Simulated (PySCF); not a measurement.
Compound: C3H7P.
Numbering: `[CH3:1][C@@H:2]1[CH2:3][PH:4]1` (hydrogens: H5, H6, H7 on C1; H8 on C2; H9, H10 on C3; H11 on P4)

Computed by this run: PBE0-D3(BJ)/def2-SVP geometry optimisation, gas phase (PySCF); density fitting, grid level 1; the optimiser is geomeTRIC in internal coordinates, started from a GFN2-xTB structure with every atom displaced at random (about 0.01 Å).

Step 0: E = -12500.7302 eV
```
atom  x, y, z in Å  |  force x, y, z in eV/Å
C1      1.3184    0.1499   -0.1532   -1.767   1.674  -0.442
C2     -0.0014    0.0924    0.6085    0.703  -0.483  -0.789
C3     -1.1483   -0.7363    0.0757    0.588   0.580   1.187
P4     -1.4473    1.0845    0.0910   -1.050   0.338   1.180
H5      1.1081    0.1665   -1.2406    0.199  -0.064   0.179
H6      1.9217   -0.6780    0.0815    1.161  -1.522   0.367
H7      1.8551    1.0792    0.0976    0.078  -0.095  -0.041
H8      0.1579    0.0664    1.6830   -0.192  -0.023   0.416
H9     -1.6880   -1.3263    0.8128   -0.279  -0.132   0.054
H10    -1.0049   -1.2140   -0.8675    0.105  -0.479  -0.902
H11    -1.0334    1.2899   -1.2044    0.454   0.206  -1.209
```

**Question.** Estimate the geometry and energy of step 1. (The exact step hangs on the optimiser's Hessian estimate; all steps are aligned on step 0, rigid shifts and turns removed.)

**Answer.** E = -12500.8666 eV, largest force 0.627 eV/Å
```
atom  x, y, z in Å  |  force x, y, z in eV/Å
C1      1.2985    0.1645   -0.1587    0.390  -0.464   0.161
C2      0.0103    0.0906    0.6081   -0.131  -0.016   0.178
C3     -1.1215   -0.7367    0.1022    0.118  -0.113  -0.234
P4     -1.4901    1.0885    0.1167    0.053   0.144  -0.290
H5      1.1163    0.1528   -1.2421   -0.021   0.030  -0.081
H6      1.9482   -0.7138    0.0804   -0.266   0.361  -0.105
H7      1.8698    1.0715    0.0832    0.006   0.056   0.000
H8      0.1329    0.0785    1.7014    0.021   0.016  -0.089
H9     -1.6973   -1.3417    0.8100    0.014   0.015   0.016
H10    -0.9826   -1.2166   -0.8773   -0.079   0.058   0.143
H11    -1.0465    1.3366   -1.2395   -0.105  -0.086   0.301
```

The energy changes by -0.1364 eV. The first-order estimate −F·Δx gives -0.3600 eV and the mean of the old and new forces, exact on a quadratic surface, -0.1456 eV. The step makes an angle of 44° with the force vector and moves no atom by more than 0.060 Å.

The cost below is that of the whole optimisation. Time: 14 s of wall time; peak memory 0.40 GiB. Hardware: one thread, Arm Neoverse V2 (aarch64), shared host with 96 logical CPUs at a one-minute load of 64.
